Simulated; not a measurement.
A made-up structure of C₃H₅S (charge +1), singlet:

```
9
angstrom
C -0.3455 0.8982 -0.5816
C 0.1680 -0.4572 -0.2363
C 0.5205 -0.8404 1.1089
S -0.8757 -1.6005 0.9220
H -1.0496 0.8380 -1.4125
H -0.8129 1.3976 0.2665
H 0.5090 1.4981 -0.9159
H -0.2858 0.6204 0.4396
H 1.2651 -0.6927 1.8853
```

It is relaxed with PBE-D4/def2-SVP and then PBE0-D4/def2-TZVP. Atoms count as bonded within 1.22 times the sum of their covalent radii (H–H: 0.88 Å). The end point is not checked to be a true minimum.

Problem. Does its bonding change? (Judge from chemistry; the calculation decides.)

Solution. By the calculation: Yes. Formed: C2–H8; broken: C1–H8.

Where it ends: The first stage lowers the energy by 5.04 eV in 14 steps. It ends as C₃H₅S ([CH3][CH]1[CH][S]1), total charge +1:
```
9
angstrom
C -0.3324 0.9200 -0.6543
C -0.4296 0.0999 0.5858
C 0.6573 -0.7145 1.0715
S -0.3183 -1.8267 0.4606
H -1.3031 0.9794 -1.1483
H -0.0517 1.9366 -0.3550
H 0.4162 0.5412 -1.3495
H -1.1792 0.3886 1.3213
H 1.6338 -0.6631 1.5438
```

Labels in which every atom is bracketed show which atoms are joined, not bond orders.

For scale, one of the runs: PBE0-D4/def2-TZVP relaxation, 160 basis functions, launched by `dft run in.yaml --threads 2 --pin off --events-out ev --progress --plain --max-ram 4352MiB`. Hardware: 2 CPU threads of an Intel Xeon 6975P-C, shared host. Wall time about 41 s.
